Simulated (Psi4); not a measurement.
**DSD-PBEP86/def2-TZVP (density fitting for correlation) run of SiNH5 (SMILES [SiH3]N)**

Aim: the energy change on altering one bond length of SiNH5 at DSD-PBEP86/def2-TZVP (density fitting for correlation), from 2 runs. 

The results are computed with Psi4 1.11.

### Step 1. The system as given

The species is SiNH5 (7 atoms), meant as a singlet with charge 0. As SMILES, `[SiH3]N`. The coordinates come from a PBE0-D4/def2-TZVP relaxation.

Bond lengths: Si1–N2 1.720 Å, Si1–H3 1.486 Å, Si1–H4 1.486 Å, Si1–H5 1.494 Å, N2–H6 1.007 Å, N2–H7 1.007 Å. Angles: Si1–N2–H6 119.6°, Si1–N2–H7 119.6°, N2–Si1–H3 107.9°, N2–Si1–H4 107.9°, N2–Si1–H5 116.0°, H6–N2–H7 110.7°, H3–Si1–H4 110.5°, H3–Si1–H5 107.3°, H4–Si1–H5 107.3°.

### Step 2. The energy at DSD-PBEP86/def2-TZVP (density fitting for correlation)

Input file h5nsi.py:

```python
import psi4

psi4.set_memory('2200 MB')
psi4.set_num_threads(1)
psi4.core.set_output_file('output.dat', False)

molecule = psi4.geometry("""
Si    -0.78047579    -0.55312284    -0.79812583
N      1.15605885     0.65889081     1.51419975
H     -0.03461978    -3.22449638    -1.23461477
H     -3.42639472    -0.41024064     0.13027772
H     -0.69528693     0.76104940    -3.29562567
H      0.73997896     2.33991558     2.30448321
H      3.04075831     0.42804186     1.37936779
units bohr
symmetry c1
no_reorient
no_com
""")

psi4.set_options({
    'basis': 'def2-TZVP',
    'puream': True,
    'e_convergence': 1e-09,
    'd_convergence': 1e-08,
    'scf_type': 'pk',
    'dft_radial_points': 99,
    'dft_spherical_points': 590,
    'num_frozen_docc': 6,
})

result, w = psi4.energy("DSD-PBEP86", molecule=molecule, return_wfn=True)
print(f'DSD-PBEP86 energy: {result:.10f} Eh')
```

The run is started by

```console
$ python h5nsi.py
```

output.dat:

```text
[...]
  Running in c1 symmetry.
[...]
  Nuclear repulsion =   64.839844746649220
[...]
  Multiplicity = 1
[...]
  Nalpha       = 13
  Nbeta        = 13
[...]
    Number of basis functions: 98
[...]
   @RKS iter   1:  -346.59981260464929   -4.50198e-01   5.75023e-03 DIIS/ADIIS
[...]
   @RKS iter  10:  -346.73255364713117   -1.79057e-11   4.67460e-09 DIIS
[...]
    Orbital Energies [Eh]
    ---------------------
    Doubly Occupied:
       1A    -67.837192     2A    -15.102505     3A     -5.826393
       4A     -4.017358     5A     -4.017297     6A     -4.016781
       7A     -1.042666     8A     -0.661461     9A     -0.606533
      10A     -0.505060    11A     -0.445012    12A     -0.429356
      13A     -0.356558
[...]
  @RKS Final Energy:  -346.73255364713117
   => Energetics <=
    Nuclear Repulsion Energy =             64.8398447466492200
    One-Electron Energy =                -607.4056785025957197
    Two-Electron Energy =                 204.2840574043709978
    DFT Exchange-Correlation Energy =      -8.4507772955556906
    Empirical Dispersion Energy =           0.0000000000000000
    VV10 Nonlocal Energy =                  0.0000000000000000
    Total Energy =                       -346.7325536471312262
[...]
 Multipole Moments:
 ------------------------------------------------------------------------------------
     Multipole            Electronic (a.u.)      Nuclear  (a.u.)        Total (a.u.)
 ------------------------------------------------------------------------------------
 L = 1.  Multiply by 2.5417464519 to convert [e a0] to [Debye]
 Dipole X            :          3.5681553           -3.2098133            0.3583420
 Dipole Y            :          3.6241025           -3.2372143            0.3868882
 Dipole Z            :          1.3821675           -1.2904751            0.0916924
 Magnitude           :                                                    0.5352560
[...]
```

On the terminal:

```text
DSD-PBEP86 energy: -346.9121067795 Eh
```

Wall time 14 s (1 thread of Intel Xeon Platinum 8488C (Sapphire Rapids), shared host); peak memory 0.9 GiB.

### Step 3. The distorted shape at the same level

Input file run_ase.py:

```python
import numpy as np
from ase.calculators.psi4 import Psi4
from ase import Atoms

a = Atoms(['Si', 'N', 'H', 'H', 'H', 'H', 'H'], positions=[
    [-0.236860, -1.004374, -0.756922],
    [0.787910, -0.363004, 0.466708],
    [0.157830, -2.418004, -0.987902],
    [-1.637020, -0.928764, -0.265632],
    [-0.191780, -0.308944, -2.078542],
    [0.391580, 1.238230, 1.219480],
    [1.785250, -0.485164, 0.395358],
])
calc = Psi4(atoms=a, method='dsd-pbep86', basis='def2-TZVP', memory='2200MB', num_threads=1, charge=0, multiplicity=1, label='h5nsi', reference='rks')
calc.psi4.set_options({'puream': True, 'e_convergence': 1e-09, 'd_convergence': 1e-08, 'scf_type': 'pk', 'dft_radial_points': 99, 'dft_spherical_points': 590, 'num_frozen_docc': 6})
a.calc = calc

print(f'energy: {a.get_potential_energy():.6f} eV')
```

The run is started by

```console
$ python run_ase.py
```

h5nsi.dat:

```text
[...]
  Running in c1 symmetry.
[...]
  Nuclear repulsion =   62.354015031561552
[...]
  Multiplicity = 1
[...]
  Nalpha       = 13
  Nbeta        = 13
[...]
    Number of basis functions: 98
[...]
   @RKS iter   1:  -346.33650667567508   -5.07815e-01   6.54790e-03 DIIS/ADIIS
[...]
   @RKS iter  13:  -346.57083200619121   -1.36424e-12   1.92142e-09 DIIS
[...]
    Orbital Energies [Eh]
    ---------------------
    Doubly Occupied:
       1A    -67.840760     2A    -15.148044     3A     -5.829722
       4A     -4.020744     5A     -4.020513     6A     -4.020068
       7A     -1.000924     8A     -0.657215     9A     -0.536232
      10A     -0.454739    11A     -0.444606    12A     -0.405441
      13A     -0.352408
[...]
  @RKS Final Energy:  -346.57083200619121
   => Energetics <=
    Nuclear Repulsion Energy =             62.3540150315615520
    One-Electron Energy =                -602.4148867727415109
    Two-Electron Energy =                 201.8845727205020069
    DFT Exchange-Correlation Energy =      -8.3945329855132282
    Empirical Dispersion Energy =           0.0000000000000000
    VV10 Nonlocal Energy =                  0.0000000000000000
    Total Energy =                       -346.5708320061912673
[...]
 Multipole Moments:
 ------------------------------------------------------------------------------------
     Multipole            Electronic (a.u.)      Nuclear  (a.u.)        Total (a.u.)
 ------------------------------------------------------------------------------------
 L = 1.  Multiply by 2.5417464519 to convert [e a0] to [Debye]
 Dipole X            :          0.3516426           -0.0253135            0.3263291
 Dipole Y            :         -0.4925044            0.8721250            0.3796205
 Dipole Z            :          0.0576819            0.0109606            0.0686425
 Magnitude           :                                                    0.5052863
[...]
```

The script printed:

```text
energy: -9435.979103 eV
```

It took 16 s on 1 thread of Intel Xeon Platinum 8488C (Sapphire Rapids), shared host; peak memory 0.91 GiB.

### Step 4. What came out

Level: DSD-PBEP86/def2-TZVP (density fitting for correlation), 6 core orbitals frozen.

| quantity | value |
| --- | --- |
| first shape: total energy | -346.91211 Eh |
| first shape: HOMO energy (SCF part's orbitals) | -9.70 eV |
| first shape: LUMO energy (SCF part's orbitals) | 2.00 eV |
| first shape: HOMO–LUMO gap (SCF part's orbitals) | 11.70 eV |
| distorted shape: total energy | -346.76584 Eh |
| distorted shape: HOMO energy (SCF part's orbitals) | -9.59 eV |
| distorted shape: LUMO energy (SCF part's orbitals) | -0.99 eV |
| distorted shape: HOMO–LUMO gap (SCF part's orbitals) | 8.60 eV |
| energy change with the N2–H6 bond stretched from 1.007 to 1.813 Å | 3.980 eV |

**Reading.** With the N2–H6 bond stretched from 1.007 to 1.813 Å the energy rises by 3.98 eV (384 kJ/mol). The first shape isn't relaxed at this level, so the change isn't measured from a minimum. A restricted reference can't describe the breaking bond well at this length.
